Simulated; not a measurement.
# CH4F2N− (SMILES F[H-]F.C=N), step by step

Aim: a series of 55 runs (SVWN5/cc-pVTZ, LC-wPBE/cc-pVTZ, B3LYP/cc-pVTZ, r2SCANh-D4/cc-pVTZ, wB97M-V/cc-pVTZ, RPBE-D4/cc-pVTZ, RPA@PBE/cc-pVTZ, CAM-B3LYP-D3(BJ)/cc-pVTZ, and more) of CH4F2N and its partners. 

Program for the calculation: unnamed code.

## Step 1: The molecule

CH4F2N− has 8 atoms, charge -1, and is taken as a singlet. As SMILES, `F[H-]F.C=N`.

Bond lengths: C4–N5 1.261 Å, C4–H6 1.096 Å, C4–H7 1.092 Å, N5–H8 1.021 Å. Angles: C4–N5–H8 111.0°, N5–C4–H6 124.9°, N5–C4–H7 118.8°, H6–C4–H7 116.3°. A long bond or contact: F1–H2 1.143 Å.

## Step 2: A single-point energy at SVWN5/cc-pVTZ (run 1)

input.yaml reads:

```yaml
crystal:
  periodic: [false, false, false]
  atoms:
    - symbol: F
      position_ang: [-0.973200, 0.344400, -0.491000]
    - symbol: H
      position_ang: [-0.000000, 0.000000, -0.000000]
    - symbol: F
      position_ang: [0.973200, -0.344400, 0.491000]
    - symbol: C
      position_ang: [2.989950, -1.178700, 1.765390]
    - symbol: "N"
      position_ang: [3.235090, -2.205380, 2.454500]
    - symbol: H
      position_ang: [2.429240, -0.305450, 2.118770]
    - symbol: H
      position_ang: [3.354210, -1.135460, 0.737110]
    - symbol: H
      position_ang: [2.841100, -2.118690, 3.392150]
basis:
  gaussian: {orbitals: cc-pVTZ}
total_charge: -1
hamiltonian: {xc: {name: SVWN5}}
```

The run is started by

```
$ dft run input.yaml --threads 1 --pin off --max-ram 2610MiB --events-out events.jsonl --progress --plain --runs-dir runs
```

The log of the run:

```text
Warning: RAYON_NUM_THREADS=1 ignored (pool sized by the plan → 1); use --threads N
Functional definition: SVWN5
  name "SVWN5"
  exchange = slater_x
  correlation = vwn5_c
871 factors; their error is unknown
mean field evaluation 1: about -7969.8178 eV, gradient 4.0e1 eV
mean field evaluation 2: about -7962.7125 eV, gradient 6.9e1 eV
mean field evaluation 4: about -7973.0827 eV, gradient 4.9e0 eV
mean field evaluation 8: about -7973.1054 eV, gradient 2.9e-1 eV
mean field evaluation 16: about -7973.1055 eV, gradient 3.8e-5 eV
mean field -7973.10546402 eV, -293.0062214377 hartree, gradient 3.8e-5 eV, S^2 0.000000; 0 other end points of the search recorded, 0 dependent functions left out
reference -7973.10549257 eV, -293.0062224871 hartree; 18, 18 occupied and 158, 158 virtual orbitals, 871 factors
Total energy: -7973.10549257 eV, -293.0062224871 hartree
```

It took 2.1 s on 1 thread of Intel Xeon at 2.50GHz (Skylake/Cascade Lake), shared host; peak memory 0.15 GiB.

## Step 3: [HF2]−: the energy at SVWN5/cc-pVTZ (run 2)

input.yaml reads:

```yaml
basis:
  gaussian: {orbitals: cc-pVTZ}
crystal:
  periodic: [false, false, false]
  atoms:
    - symbol: F
      position_ang: [-0.973200, 0.344400, -0.491000]
    - symbol: H
      position_ang: [-0.000000, 0.000000, -0.000000]
    - symbol: F
      position_ang: [0.973200, -0.344400, 0.491000]
total_charge: -1
magnetization: {spin_polarized: false}
hamiltonian: {xc: {name: SVWN5}}
```

The run is started by

```
$ dft run input.yaml --threads 1 --pin off --max-ram 2610MiB --events-out events.jsonl --progress --plain --runs-dir runs
```

The log of the run:

```text
Warning: RAYON_NUM_THREADS=1 ignored (pool sized by the plan → 1); use --threads N
Functional definition: SVWN5
  name "SVWN5"
  exchange = slater_x
  correlation = vwn5_c
352 factors; their error is unknown
mean field evaluation 1: about -5417.9481 eV, gradient 3.2e1 eV
mean field evaluation 2: about -5416.2287 eV, gradient 5.1e1 eV
mean field evaluation 4: about -5419.0956 eV, gradient 2.5e-1 eV
mean field evaluation 8: about -5419.0753 eV, gradient 4.8e-3 eV
mean field -5419.07533402 eV, -199.1473453440 hartree, gradient 7.3e-5 eV, S^2 0.000000; 0 other end points of the search recorded, 0 dependent functions left out
reference -5419.07534378 eV, -199.1473457029 hartree; 10, 10 occupied and 64, 64 virtual orbitals, 352 factors
Total energy: -5419.07534378 eV, -199.1473457029 hartree
```

Wall time 0.37 s (1 thread of Intel Xeon at 2.50GHz (Skylake/Cascade Lake), shared host).

Runs 3 to 26 aren't shown in full; the table further down has their settings and results.

## Step 4: [HF2]−: a single-point energy at RPBE-D4/cc-pVTZ (run 27)

in.yaml reads:

```yaml
crystal:
  periodic: [false, false, false]
  atoms:
    - symbol: F
      position_ang: [-0.973200, 0.344400, -0.491000]
    - symbol: H
      position_ang: [-0.000000, 0.000000, -0.000000]
    - symbol: F
      position_ang: [0.973200, -0.344400, 0.491000]
basis:
  gaussian:
    orbitals: cc-pVTZ
total_charge: -1
hamiltonian:
  xc: {name: RPBE}
  dispersion: d4
```

The run is started by

```
$ dft run in.yaml --threads 1 --pin off --max-ram 2610MiB --events-out events.jsonl --progress --plain --runs-dir runs
```

The log of the run:

```text
Warning: RAYON_NUM_THREADS=1 ignored (pool sized by the plan → 1); use --threads N
Functional definition: RPBE
  name "RPBE"
  parameter kappa = 0.804
  parameter beta = 0.06672455060314922
  exchange = rpbe_x(kappa = kappa, mu = beta*pi^2/3)
  correlation = pbe_c(beta = beta)
352 factors; their error is unknown
mean field evaluation 1: about -5451.9778 eV, gradient 2.7e1 eV
mean field evaluation 2: about -5450.9154 eV, gradient 4.1e1 eV
mean field evaluation 4: about -5452.8166 eV, gradient 2.0e-1 eV
mean field evaluation 8: about -5452.7983 eV, gradient 4.2e-3 eV
mean field -5452.79834780 eV, -200.3866432423 hartree, gradient 1.6e-5 eV, S^2 0.000000; 0 other end points of the search recorded, 0 dependent functions left out
reference -5452.79835773 eV, -200.3866436072 hartree; 10, 10 occupied and 64, 64 virtual orbitals, 352 factors
Total energy: -5452.86218122 eV, -200.3889890769 hartree
```

It took 1.5 s on 1 thread of Intel Xeon at 2.50GHz (Skylake/Cascade Lake), shared host.

Runs 28 to 54 aren't shown in full; the table further down has their settings and results.

## Step 5: CH3N among ghost functions: a single-point energy at MP2/pcseg-1 (with ghost functions) (run 55)

molecule.yaml reads:

```yaml
crystal:
  periodic: [false, false, false]
  atoms:
    - {symbol: C, position_ang: [2.989950, -1.178700, 1.765390]}
    - {symbol: "N", position_ang: [3.235090, -2.205380, 2.454500]}
    - {symbol: H, position_ang: [2.429240, -0.305450, 2.118770]}
    - {symbol: H, position_ang: [3.354210, -1.135460, 0.737110]}
    - {symbol: H, position_ang: [2.841100, -2.118690, 3.392150]}
basis:
  gaussian:
    orbitals: pcseg-1.json
    ghost_atoms: [{symbol: F, position_ang: [-0.973200, 0.344400, -0.491000]}, {symbol: H, position_ang: [-0.000000, 0.000000, -0.000000]}, {symbol: F, position_ang: [0.973200, -0.344400, 0.491000]}]
correlation: {method: mp2, frozen_orbitals: {C: 1, H: 0, "N": 1}}
```

The basis set pcseg-1 is read from a file made from the Basis Set Exchange's data (not shown).

The run is started by

```
$ dft run molecule.yaml --threads 1 --pin off --max-ram 2610MiB --events-out events.jsonl --progress --plain --runs-dir runs
```

The log of the run:

```text
Warning: RAYON_NUM_THREADS=1 ignored (pool sized by the plan → 1); use --threads N
Functional definition: HF
  name "HF"
  exchange = exact_x
  correlation = 0
664 factors; integrals over basis functions are off by at most 1.5e-3 eV
mean field evaluation 1: about -2556.4994 eV, gradient 2.6e1 eV
mean field evaluation 2: about -2556.5010 eV, gradient 2.6e1 eV
mean field evaluation 4: about -2558.0867 eV, gradient 2.6e0 eV
mean field evaluation 8: about -2558.1135 eV, gradient 6.7e-4 eV
mean field -2558.11352199 eV, -94.0089379816 hartree, gradient 1.4e-6 eV, S^2 0.000000; 0 other end points of the search recorded, 0 dependent functions left out
2 core orbitals not correlated: weight in the atoms' cores, before any rotation towards them, 1.000 or more for the frozen orbitals, at most 0.000 for the correlated occupied ones
reference -2558.11352199 eV, -94.0089379816 hartree; 6, 6 occupied and 68, 68 virtual orbitals, 664 factors
second order -8.23743166 eV of doubles, -0.00000000 eV of singles
Total energy: -2566.35095365 eV, -94.3116580115 hartree
```

Wall time 1.4 s (1 thread of Intel Xeon at 2.50GHz (Skylake/Cascade Lake), shared host); peak memory 0.096 GiB.

## Step 6: All runs side by side

| run | level | fragment atoms | contact | partner | energy (Eh) | wall time |
| --- | --- | --- | --- | --- | --- | --- |
| 1 | SVWN5/cc-pVTZ | – | – | base | -293.006222 | 2.1 s |
| 2 | SVWN5/cc-pVTZ | (1, 2, 3) | base | fragment | -199.147346 | 0.37 s |
| 3 | SVWN5/cc-pVTZ (with ghost functions) | (1, 2, 3) | base | fragment with ghosts | -199.154397 | 1.4 s |
| 4 | SVWN5/cc-pVTZ | (4, 5, 6, 7, 8) | base | fragment | -93.835054 | 0.8 s |
| 5 | SVWN5/cc-pVTZ (with ghost functions) | (4, 5, 6, 7, 8) | base | fragment with ghosts | -93.835095 | 2.2 s |
| 6 | LC-wPBE/cc-pVTZ | – | – | base | -294.932722 | 4.8 s |
| 7 | LC-wPBE/cc-pVTZ | (1, 2, 3) | base | fragment | -200.318574 | 1.1 s |
| 8 | LC-wPBE/cc-pVTZ (with ghost functions) | (1, 2, 3) | base | fragment with ghosts | -200.324821 | 5.1 s |
| 9 | LC-wPBE/cc-pVTZ | (4, 5, 6, 7, 8) | base | fragment | -94.598850 | 1.8 s |
| 10 | LC-wPBE/cc-pVTZ (with ghost functions) | (4, 5, 6, 7, 8) | base | fragment with ghosts | -94.598891 | 5.1 s |
| 11 | B3LYP/cc-pVTZ | – | – | base | -295.109964 | 6 s |
| 12 | B3LYP/cc-pVTZ | (1, 2, 3) | base | fragment | -200.424661 | 1.1 s |
| 13 | B3LYP/cc-pVTZ (with ghost functions) | (1, 2, 3) | base | fragment with ghosts | -200.431263 | 5.7 s |
| 14 | B3LYP/cc-pVTZ | (4, 5, 6, 7, 8) | base | fragment | -94.669384 | 2 s |
| 15 | B3LYP/cc-pVTZ (with ghost functions) | (4, 5, 6, 7, 8) | base | fragment with ghosts | -94.669426 | 5.4 s |
| 16 | r2SCANh-D4/cc-pVTZ | – | – | base | -294.941709 | 9 s |
| 17 | r2SCANh-D4/cc-pVTZ | (1, 2, 3) | base | fragment | -200.324624 | 2 s |
| 18 | r2SCANh-D4/cc-pVTZ (with ghost functions) | (1, 2, 3) | base | fragment with ghosts | -200.329959 | 6.9 s |
| 19 | r2SCANh-D4/cc-pVTZ | (4, 5, 6, 7, 8) | base | fragment | -94.599765 | 3.3 s |
| 20 | r2SCANh-D4/cc-pVTZ (with ghost functions) | (4, 5, 6, 7, 8) | base | fragment with ghosts | -94.599801 | 6.6 s |
| 21 | wB97M-V/cc-pVTZ | – | – | base | -294.996224 | 17 s |
| 22 | wB97M-V/cc-pVTZ | (1, 2, 3) | base | fragment | -200.359160 | 3.3 s |
| 23 | wB97M-V/cc-pVTZ (with ghost functions) | (1, 2, 3) | base | fragment with ghosts | -200.365981 | 16 s |
| 24 | wB97M-V/cc-pVTZ | (4, 5, 6, 7, 8) | base | fragment | -94.619399 | 7.2 s |
| 25 | wB97M-V/cc-pVTZ (with ghost functions) | (4, 5, 6, 7, 8) | base | fragment with ghosts | -94.619448 | 14 s |
| 26 | RPBE-D4/cc-pVTZ | – | – | base | -295.085089 | 5.1 s |
| 27 | RPBE-D4/cc-pVTZ | (1, 2, 3) | base | fragment | -200.388989 | 1.5 s |
| 28 | RPBE-D4/cc-pVTZ (with ghost functions) | (1, 2, 3) | base | fragment with ghosts | -200.397124 | 6 s |
| 29 | RPBE-D4/cc-pVTZ | (4, 5, 6, 7, 8) | base | fragment | -94.677046 | 2.2 s |
| 30 | RPBE-D4/cc-pVTZ (with ghost functions) | (4, 5, 6, 7, 8) | base | fragment with ghosts | -94.677098 | 5.1 s |
| 31 | RPA@PBE/cc-pVTZ | – | – | base | -295.015331 | 11 s |
| 32 | RPA@PBE/cc-pVTZ | (1, 2, 3) | base | fragment | -200.347559 | 2.5 s |
| 33 | RPA@PBE/cc-pVTZ (with ghost functions) | (1, 2, 3) | base | fragment with ghosts | -200.353407 | 10 s |
| 34 | RPA@PBE/cc-pVTZ | (4, 5, 6, 7, 8) | base | fragment | -94.656179 | 3.3 s |
| 35 | RPA@PBE/cc-pVTZ (with ghost functions) | (4, 5, 6, 7, 8) | base | fragment with ghosts | -94.656465 | 8.7 s |
| 36 | CAM-B3LYP-D3(BJ)/cc-pVTZ | – | – | base | -295.013745 | 7.8 s |
| 37 | CAM-B3LYP-D3(BJ)/cc-pVTZ | (1, 2, 3) | base | fragment | -200.378720 | 1.4 s |
| 38 | CAM-B3LYP-D3(BJ)/cc-pVTZ (with ghost functions) | (1, 2, 3) | base | fragment with ghosts | -200.385324 | 6.6 s |
| 39 | CAM-B3LYP-D3(BJ)/cc-pVTZ | (4, 5, 6, 7, 8) | base | fragment | -94.617137 | 2.3 s |
| 40 | CAM-B3LYP-D3(BJ)/cc-pVTZ (with ghost functions) | (4, 5, 6, 7, 8) | base | fragment with ghosts | -94.617182 | 6 s |
| 41 | B2PLYP/cc-pVTZ | – | – | base | -294.914804 | 12 s |
| 42 | B2PLYP/cc-pVTZ | (1, 2, 3) | base | fragment | -200.314443 | 2.1 s |
| 43 | B2PLYP/cc-pVTZ (with ghost functions) | (1, 2, 3) | base | fragment with ghosts | -200.320769 | 9.3 s |
| 44 | B2PLYP/cc-pVTZ | (4, 5, 6, 7, 8) | base | fragment | -94.584678 | 3.3 s |
| 45 | B2PLYP/cc-pVTZ (with ghost functions) | (4, 5, 6, 7, 8) | base | fragment with ghosts | -94.584762 | 8.1 s |
| 46 | CCSD(T)/pcseg-1 | – | – | base | -294.194527 | 9.9 s |
| 47 | CCSD(T)/pcseg-1 | (1, 2, 3) | base | fragment | -199.837368 | 0.62 s |
| 48 | CCSD(T)/pcseg-1 (with ghost functions) | (1, 2, 3) | base | fragment with ghosts | -199.844157 | 4.5 s |
| 49 | CCSD(T)/pcseg-1 | (4, 5, 6, 7, 8) | base | fragment | -94.342822 | 1.2 s |
| 50 | CCSD(T)/pcseg-1 (with ghost functions) | (4, 5, 6, 7, 8) | base | fragment with ghosts | -94.343302 | 4.2 s |
| 51 | MP2/pcseg-1 | – | – | base | -294.158409 | 2.4 s |
| 52 | MP2/pcseg-1 | (1, 2, 3) | base | fragment | -199.832613 | 0.42 s |
| 53 | MP2/pcseg-1 (with ghost functions) | (1, 2, 3) | base | fragment with ghosts | -199.839495 | 1.2 s |
| 54 | MP2/pcseg-1 | (4, 5, 6, 7, 8) | base | fragment | -94.311239 | 0.7 s |
| 55 | MP2/pcseg-1 (with ghost functions) | (4, 5, 6, 7, 8) | base | fragment with ghosts | -94.311658 | 1.4 s |

## Step 7: Results

| quantity | value |
| --- | --- |
| CH3N among ghost functions, run 55: total energy | -94.31166 Eh |
| CH3N among ghost functions, run 55: correlation energy (2 core orbitals frozen) | -302.7 mEh |
| interaction energy of the rigid parts [HF2]− and CH3N (parts in the whole basis, counterpoise; closest atoms 2.18 Å apart), SVWN5/cc-pVTZ | -0.455 eV |
| interaction energy of the rigid parts [HF2]− and CH3N (parts in their own basis; closest atoms 2.18 Å apart), SVWN5/cc-pVTZ | -0.648 eV |
| interaction energy of the rigid parts [HF2]− and CH3N (parts in their own basis; closest atoms 2.18 Å apart), B3LYP/cc-pVTZ | -0.433 eV |
| interaction energy of the rigid parts [HF2]− and CH3N (parts in their own basis; closest atoms 2.18 Å apart), r2SCANh-D4/cc-pVTZ | -0.471 eV |
| interaction energy of the rigid parts [HF2]− and CH3N (parts in the whole basis, counterpoise; closest atoms 2.18 Å apart), r2SCANh-D4/cc-pVTZ | -0.325 eV |
| interaction energy of the rigid parts [HF2]− and CH3N (parts in their own basis; closest atoms 2.18 Å apart), CAM-B3LYP-D3(BJ)/cc-pVTZ | -0.487 eV |
| interaction energy of the rigid parts [HF2]− and CH3N (parts in the whole basis, counterpoise; closest atoms 2.18 Å apart), B2PLYP/cc-pVTZ | -0.252 eV |
| interaction energy of the rigid parts [HF2]− and CH3N (parts in the whole basis, counterpoise; closest atoms 2.18 Å apart), CCSD(T)/pcseg-1 | -0.192 eV |

**Reading.** At SVWN5/cc-pVTZ: the interaction energy of the rigid parts [HF2]− and CH3N (parts in the whole basis, counterpoise; closest atoms 2.18 Å apart) is −0.46 eV (−10.5 kcal/mol): the parts attract. The basis-set superposition error is 18.6 kJ/mol. At SVWN5/cc-pVTZ: the interaction energy of the rigid parts [HF2]− and CH3N (parts in their own basis; closest atoms 2.18 Å apart) is −0.65 eV (−62.5 kJ/mol): the parts attract. Without counterpoise this holds the superposition error of the basis. At B3LYP/cc-pVTZ: the interaction energy of the rigid parts [HF2]− and CH3N (parts in their own basis; closest atoms 2.18 Å apart) is −0.43 eV (−10.0 kcal/mol): the parts attract. At r2SCANh-D4/cc-pVTZ: the interaction energy of the rigid parts [HF2]− and CH3N (parts in their own basis; closest atoms 2.18 Å apart) is −0.47 eV (−45.5 kJ/mol): the parts attract. At r2SCANh-D4/cc-pVTZ: the interaction energy of the rigid parts [HF2]− and CH3N (parts in the whole basis, counterpoise; closest atoms 2.18 Å apart) is −0.33 eV (−7.5 kcal/mol): the parts attract. Totals of different functionals can't be ranked against each other. All runs together took 4.5 min, the longest 17 s.
